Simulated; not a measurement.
# C4H4F2: geometry optimisation

Aim: relax C4H4F2 at this level.

Method: RKS wB97M-V/def2-SVP; program: unnamed code.

**1. Starting geometry**

SMILES `CC#CC(F)F`, 10 atoms, charge 0, spin multiplicity 1.

Atoms are counted from 1 here; the program's logs count them from 0.

Bond lengths: C1–C2 1.454 Å, C1–H7 1.110 Å, C1–H8 1.110 Å, C1–H9 1.110 Å, C2–C3 1.223 Å, C3–C4 1.464 Å, C4–F5 1.371 Å, C4–F6 1.371 Å, C4–H10 1.116 Å. Angles: C2–C1–H7 111.5°, C2–C1–H8 111.1°, C2–C1–H9 110.9°, H7–C1–H8 107.9°, H7–C1–H9 107.8°, H8–C1–H9 107.7°, C1–C2–C3 178.6°, C2–C3–C4 177.9°, C3–C4–F5 110.8°, C3–C4–F6 110.7°, C3–C4–H10 112.0°, F5–C4–F6 107.7°, F5–C4–H10 107.7°, F6–C4–H10 107.7°.

Coordinates:

| atom | x (Å) | y (Å) | z (Å) |
| --- | --- | --- | --- |
| C1 | -0.4842 | -1.6256 | 1.2222 |
| C2 | -0.1253 | -0.5118 | 0.3600 |
| C3 | 0.1553 | 0.4416 | -0.3530 |
| C4 | 0.5417 | 1.5689 | -1.2028 |
| F5 | -0.1801 | 1.5709 | -2.3687 |
| F6 | 0.3073 | 2.7599 | -0.5646 |
| H7 | 0.3337 | -2.3733 | 1.2812 |
| H8 | -1.3919 | -2.1432 | 0.8483 |
| H9 | -0.6972 | -1.2745 | 2.2534 |
| H10 | 1.6239 | 1.5359 | -1.4730 |

**2. Relaxation**

Contents of input.yaml:

```yaml
crystal:
  periodic: [false, false, false]
  atoms:
    - { symbol: C, position_ang: [-0.484237, -1.625623, 1.222204] }
    - { symbol: C, position_ang: [-0.125304, -0.511817, 0.359997] }
    - { symbol: C, position_ang: [0.15526, 0.441596, -0.352954] }
    - { symbol: C, position_ang: [0.541652, 1.568863, -1.202798] }
    - { symbol: F, position_ang: [-0.180137, 1.570877, -2.368719] }
    - { symbol: F, position_ang: [0.307274, 2.759939, -0.564568] }
    - { symbol: H, position_ang: [0.333716, -2.373285, 1.281224] }
    - { symbol: H, position_ang: [-1.391931, -2.143153, 0.848264] }
    - { symbol: H, position_ang: [-0.697206, -1.274518, 2.253421] }
    - { symbol: H, position_ang: [1.623912, 1.535922, -1.47297] }
basis:
  gaussian: { orbitals: def2-SVP }
hamiltonian:
  xc: { name: wB97M-V }
output:
  forces: true
relax:
  f_tol: 0.003
  max_steps: 120
```

Command:

```
dft run input.yaml --threads 1 --pin off --max-ram 2560MiB --backend cpu --events-out ev --progress --plain --runs-dir out
```

The program printed (excerpt; [...] marks lines left out):

```text
Warning: RAYON_NUM_THREADS=1 ignored (pool sized by the plan → 1); use --threads N
[...]
Functional definition: wB97M-V
[...]
  gx(w, u) = 1 - cx + cx01*u + cx10*w
  gss(w, u) = css00 + css04*u^4 + css10*w + css20*w^2 + css43*w^4*u^3
  gos(w, u) = cos00 + cos10*w + (cos20 + cos21*u)*w^2 + (cos60 + cos61*u)*w^6
[...]
      + integral(e_c_pw_mod_opposite_spin*gos(b97_w_opposite, b97_u_opposite)) + vv10(b, c)
1160 factors; integrals over basis functions are off by at most 3.4e-4 eV
326 factors; integrals over basis functions are off by at most 3.6e-7 eV
[...]
mean field -9634.34739721 eV, -354.0557364521 hartree, gradient 8.5e-5 eV, S^2 0.000000; 0 other end points of the search recorded, 0 dependent functions left out
[...]
reference -9634.34743169 eV, -354.0557377193 hartree; 23, 23 occupied and 81, 81 virtual orbitals, 1160 factors
relax step   1: F+E_penalty+E_count = -9634.34739721 eV  Δ(F+E_penalty+E_count) = +0.000e0 eV  max|allowed force component| = 1.359e0 eV/Å  Δτ_max = 0.0000 Å  (27 SCF iters, accepted)
[...]
relax step   6: F+E_penalty+E_count = -9634.38180364 eV  Δ(F+E_penalty+E_count) = -3.342e-5 eV  max|allowed force component| = 6.524e-3 eV/Å  Δτ_max = 0.0048 Å  (26 SCF iters, accepted)
[...]
relax step   7: F+E_penalty+E_count = -9634.38181190 eV  Δ(F+E_penalty+E_count) = -8.260e-6 eV  max|allowed force component| = 2.066e-3 eV/Å  Δτ_max = 0.0019 Å  (23 SCF iters, accepted)
1160 factors; integrals over basis functions are off by at most 3.2e-4 eV
326 factors; integrals over basis functions are off by at most 3.6e-7 eV
[...]
mean field -9634.38181190 eV, -354.0570011688 hartree, gradient 4.5e-5 eV, S^2 0.000000; 1 other end points of the search recorded, 0 dependent functions left out
[...]
reference -9634.38184628 eV, -354.0570024324 hartree; 23, 23 occupied and 81, 81 virtual orbitals, 1160 factors
Total energy: -9634.38184628 eV, -354.0570024324 hartree
Atom 0 at    -0.485047    -1.624127     1.221900 Å, force     0.000444    -0.001169     0.000186 eV/Å
Atom 1 at    -0.130166    -0.495252     0.367044 Å, force    -0.001954     0.001590     0.000155 eV/Å
Atom 2 at     0.152390     0.442991    -0.339820 Å, force     0.002066    -0.001432     0.001664 eV/Å
Atom 3 at     0.542031     1.566803    -1.201204 Å, force    -0.000961     0.000061     0.000163 eV/Å
Atom 4 at    -0.178312     1.559884    -2.347905 Å, force    -0.000205     0.000491    -0.001697 eV/Å
Atom 5 at     0.313036     2.746882    -0.577547 Å, force     0.001095    -0.001021     0.000090 eV/Å
Atom 6 at     0.335281    -2.353764     1.267367 Å, force    -0.000218    -0.000698     0.000378 eV/Å
Atom 7 at    -1.378977    -2.134548     0.837454 Å, force     0.000206    -0.000273    -0.000107 eV/Å
Atom 8 at    -0.698657    -1.282763     2.244338 Å, force     0.000311     0.001314    -0.001031 eV/Å
Atom 9 at     1.611420     1.522693    -1.468526 Å, force    -0.000785     0.001137     0.000198 eV/Å
Dipole moment:     0.158005    -0.500193     0.291853 e Å
```

It took 64 s on 1 thread of Intel Xeon Platinum 8488C (Sapphire Rapids), shared host; peak memory 0.33 GiB.

Relaxation path:

| step | energy from step 1 (eV) | largest force component (eV/Å) |
| --- | --- | --- |
| 1 | 0.0000 | 1.3591 |
| 2 | -0.0307 | 0.3294 |
| 3 | -0.0341 | 0.0908 |
| 4 | -0.0334 | 0.1964 |
| 5 | -0.0344 | 0.0122 |
| 6 | -0.0344 | 0.0065 |
| 7 | -0.0344 | 0.0021 |

Bonds that changed most:

| bond | before (Å) | after (Å) | change (Å) |
| --- | --- | --- | --- |
| C4–F6 | 1.371 | 1.354 | -0.017 |
| C4–F5 | 1.371 | 1.354 | -0.017 |
| C2–C3 | 1.223 | 1.208 | -0.015 |
| C4–H10 | 1.116 | 1.103 | -0.013 |
| C1–H9 | 1.110 | 1.099 | -0.011 |
| C1–H7 | 1.110 | 1.099 | -0.011 |
| C1–H8 | 1.110 | 1.099 | -0.011 |
| C1–C2 | 1.454 | 1.460 | +0.006 |

**3. What came out**

| quantity | value |
| --- | --- |
| energy gained | 0.0344 eV |
| root mean square move | 0.017 Å |
| dipole moment | 2.88 D |

Bond lengths: C1–C2 1.460 Å, C1–H7 1.099 Å, C1–H8 1.099 Å, C1–H9 1.099 Å, C2–C3 1.208 Å, C3–C4 1.469 Å, C4–F5 1.354 Å, C4–F6 1.354 Å, C4–H10 1.103 Å. Angles: C2–C1–H7 110.9°, C2–C1–H8 110.6°, C2–C1–H9 110.6°, H7–C1–H8 108.3°, H7–C1–H9 108.2°, H8–C1–H9 108.2°, C1–C2–C3 179.4°, C2–C3–C4 178.1°, C3–C4–F5 110.6°, C3–C4–F6 110.6°, C3–C4–H10 111.6°, F5–C4–F6 107.7°, F5–C4–H10 108.1°, F6–C4–H10 108.1°. No frequencies were computed here.
